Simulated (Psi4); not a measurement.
# revPBE/def2-TZVPP run of BHF2 (SMILES FBF)

What is the vertical ionisation energy of BHF2 at revPBE/def2-TZVPP? 

Program for the calculation: Psi4 1.11.

2 further runs of the same task are left out: 2 set aside as unsound or not needed.

### Step 1. The molecule

BHF2 has 4 atoms, charge 0, and is taken as a singlet. As SMILES, `FBF`. The shape is that of a PBE0-D4/def2-TZVP optimisation.

Bond lengths: F1–B2 1.313 Å, B2–F3 1.313 Å, B2–H4 1.191 Å. Angles: F1–B2–F3 118.1°, F1–B2–H4 121.0°, F3–B2–H4 121.0°.

### Step 2. A single-point energy at revPBE/def2-TZVPP

The input, bf2h_ase.py:

```python
import numpy as np
from ase.calculators.psi4 import Psi4
from ase import Atoms

a = Atoms(['F', 'B', 'F', 'H'], positions=[
    [1.154300, 0.456900, -0.361900],
    [-0.001900, -0.031000, 0.025200],
    [-1.095400, 0.528700, -0.438900],
    [-0.057000, -0.954600, 0.775600],
])
calc = Psi4(atoms=a, method='revpbe', basis='def2-TZVPP', memory='1600MB', num_threads=1, charge=0, multiplicity=1, label='psi4-calc')
calc.psi4.set_options({'puream': True, 'e_convergence': 1e-09, 'd_convergence': 1e-08, 'scf_type': 'pk', 'dft_radial_points': 99, 'dft_spherical_points': 590})
a.calc = calc

print(f'energy: {a.get_potential_energy():.6f} eV')
```

Run with:

```console
$ python bf2h_ase.py
```

psi4-calc.dat:

```text
[...]
  Running in c1 symmetry.
[...]
  Nuclear repulsion =   61.888554759542060
[...]
  Multiplicity = 1
[...]
  Nalpha       = 12
  Nbeta        = 12
[...]
    Number of basis functions: 107
[...]
   @RKS iter   1:  -225.17894337646905   -4.01487e-01   4.86163e-03 ADIIS/DIIS
[...]
   @RKS iter  10:  -225.26865405556219   -2.41585e-12   3.44818e-09 DIIS
[...]
    Orbital Energies [Eh]
    ---------------------
    Doubly Occupied:
       1A    -24.293587     2A    -24.293551     3A     -6.614622
       4A     -1.148300     5A     -1.120595     6A     -0.526324
       7A     -0.479796     8A     -0.457613     9A     -0.440559
      10A     -0.389140    11A     -0.369124    12A     -0.332643
[...]
  @RKS Final Energy:  -225.26865405556219
   => Energetics <=
    Nuclear Repulsion Energy =             61.8885547595420604
    One-Electron Energy =                -435.1501419856450639
    Two-Electron Energy =                 173.3314181880158173
    DFT Exchange-Correlation Energy =     -25.3384850174750014
    Empirical Dispersion Energy =           0.0000000000000000
    VV10 Nonlocal Energy =                  0.0000000000000000
    Total Energy =                       -225.2686540555621946
[...]
 Multipole Moments:
 ------------------------------------------------------------------------------------
     Multipole            Electronic (a.u.)      Nuclear  (a.u.)        Total (a.u.)
 ------------------------------------------------------------------------------------
 L = 1.  Multiply by 2.5417464519 to convert [e a0] to [Debye]
 Dipole X            :          0.0538142           -0.0675938           -0.0137796
 Dipole Y            :          0.9051893           -1.1322755           -0.2270862
 Dipole Z            :         -0.7354304            0.9199550            0.1845245
 Magnitude           :                                                    0.2929288
[...]
```

Standard output:

```text
energy: -6129.872305 eV
```

Wall time 7.2 s (1 thread of AMD EPYC 9R45 (Zen 5), shared host); peak memory 0.6 GiB.

### Step 3. The doublet cation, same level

The input, bf2h.py:

```python
import psi4

psi4.set_memory('1600 MB')
psi4.set_num_threads(1)
psi4.core.set_output_file('output.dat', False)

m = psi4.geometry("""
1 2
F      1.154300     0.456900    -0.361900
B     -0.001900    -0.031000     0.025200
F     -1.095400     0.528700    -0.438900
H     -0.057000    -0.954600     0.775600
symmetry c1
no_reorient
no_com
""")

psi4.set_options({
    'basis': 'def2-TZVPP',
    'reference': 'uks',
    'puream': True,
    'e_convergence': 1e-09,
    'd_convergence': 1e-08,
    'scf_type': 'pk',
    'dft_radial_points': 99,
    'dft_spherical_points': 590,
    'maxiter': 200,
})

e, wfn = psi4.energy('revpbe', return_wfn=True)
print(f'total energy {e:.8f} hartree = {e * 27.211386:.5f} eV')
```

Run with:

```console
$ python bf2h.py
```

output.dat:

```text
[...]
  Running in c1 symmetry.
[...]
  Nuclear repulsion =   61.888554759542060
[...]
  Multiplicity = 2
[...]
  Nalpha       = 12
  Nbeta        = 11
[...]
    Number of basis functions: 107
[...]
   @UKS iter   1:  -224.75909204559821    1.83640e-02   2.25455e-03 ADIIS/DIIS
[...]
   @UKS iter  12:  -224.77473794807068   -2.55795e-13   2.06772e-09 DIIS
[...]
   @S^2 Observed:                7.524681225E-01
[...]
    Orbital Energies [Eh]
    ---------------------
    Alpha Occupied:
       1A    -24.653663     2A    -24.653650     3A     -6.981191
       4A     -1.490663     5A     -1.464207     6A     -0.867335
       7A     -0.818553     8A     -0.815640     9A     -0.763650
      10A     -0.714130    11A     -0.710961    12A     -0.708867
    Alpha Virtual:
      13A     -0.362832    14A     -0.223719    15A     -0.189030
      16A     -0.178562    17A     -0.099129    18A     -0.085573
      19A     -0.017045    20A     -0.001205    21A      0.088107
      22A      0.121016    23A      0.159099    24A      0.173553
      25A      0.200578    26A      0.299456    27A      0.318455
[...]
  @UKS Final Energy:  -224.77473794807068
   => Energetics <=
    Nuclear Repulsion Energy =             61.8885547595420604
    One-Electron Energy =                -426.9557248516382515
    Two-Electron Energy =                 165.2286622920828449
    DFT Exchange-Correlation Energy =     -24.9362301480573088
    Empirical Dispersion Energy =           0.0000000000000000
    VV10 Nonlocal Energy =                  0.0000000000000000
    Total Energy =                       -224.7747379480706797
[...]
 Multipole Moments:
 ------------------------------------------------------------------------------------
     Multipole            Electronic (a.u.)      Nuclear  (a.u.)        Total (a.u.)
 ------------------------------------------------------------------------------------
 L = 1.  Multiply by 2.5417464519 to convert [e a0] to [Debye]
 Dipole X            :         -0.8980840            0.8760770           -0.0220070
 Dipole Y            :        -15.0336965           14.6657865           -0.3679100
 Dipole Z            :         12.2148056          -11.9158571            0.2989485
 Magnitude           :                                                    0.4745654
[...]
```

Standard output:

```text
total energy -224.77473795 hartree = -6116.43216 eV
```

Run time: 12 s. Hardware: 1 thread of AMD EPYC 9R45 (Zen 5), shared host; peak memory 0.58 GiB.

### Step 4. Outcome

Level: revPBE/def2-TZVPP.

| quantity | value |
| --- | --- |
| singlet BHF2: total energy | -225.26865 Eh |
| singlet BHF2: dipole moment | 0.74 D |
| singlet BHF2: HOMO energy | -9.05 eV |
| singlet BHF2: LUMO energy | -1.24 eV |
| singlet BHF2: HOMO–LUMO gap | 7.81 eV |
| doublet cation: total energy | -224.77474 Eh |
| doublet cation: HOMO energy (highest over α and β) | -18.67 eV |
| doublet cation: LUMO energy (lowest over α and β) | -17.83 eV |
| doublet cation: ⟨S²⟩ | 0.752 |
| vertical ionisation energy (to the doublet cation) | 13.440 eV |

**Reading.** Removing an electron at fixed nuclei costs 13.44 eV (1297 kJ/mol). −ε(HOMO) before ionisation, 9.05 eV, is 4.39 eV below this ionisation energy.
